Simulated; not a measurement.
The input, for the program:

```yaml
crystal:
  periodic: [false, false, false]
  atoms:
    - {symbol: C, position_ang: [0.000000, -0.455922, 1.539155]}
    - {symbol: Si, position_ang: [0.000000, 0.398384, -0.014871]}
    - {symbol: C, position_ang: [0.000000, -0.475649, -1.504382]}
basis:
  gaussian: {orbitals: cc-pVDZ}
magnetization: {spin_polarized: true, initial_magnetization: 4}
hamiltonian: {xc: {name: BLYP}}
```

```sh
$ dft run in.yaml --threads 1 --pin off --events-out ev --progress --plain --max-ram 2393MiB
```

The program prints:

```
598 factors; their error is unknown
mean field evaluation 1: about -9931.0894 eV, gradient 3.3e1 eV
mean field evaluation 2: about -9891.7385 eV, gradient 7.7e1 eV
mean field evaluation 4: about -9938.5790 eV, gradient 1.1e1 eV
mean field evaluation 8: about -9939.5670 eV, gradient 1.1e-1 eV
mean field evaluation 16: about -9939.5522 eV, gradient 2.3e-4 eV
mean field evaluation 32: about -9939.1893 eV, gradient 5.5e-1 eV
mean field evaluation 64: about -9939.2604 eV, gradient 1.9e-5 eV
mean field evaluation 96: about -9937.4834 eV, gradient 8.6e0 eV
mean field evaluation 128: about -9938.3788 eV, gradient 1.7e-2 eV
mean field -9939.55218227 eV, -365.2718054280 hartree, gradient 5.1e-6 eV, S^2 6.091830; 10 other end points of the search recorded, 0 dependent functions left out
reference -9939.55242798 eV, -365.2718144577 hartree; 15, 11 occupied and 31, 35 virtual orbitals, 598 factors
Total energy: -9939.55242798 eV, -365.2718144577 hartree
```

Ran on 1 thread of Arm Neoverse N1, shared host: 14 s wall, 0.1 GiB peak host memory.
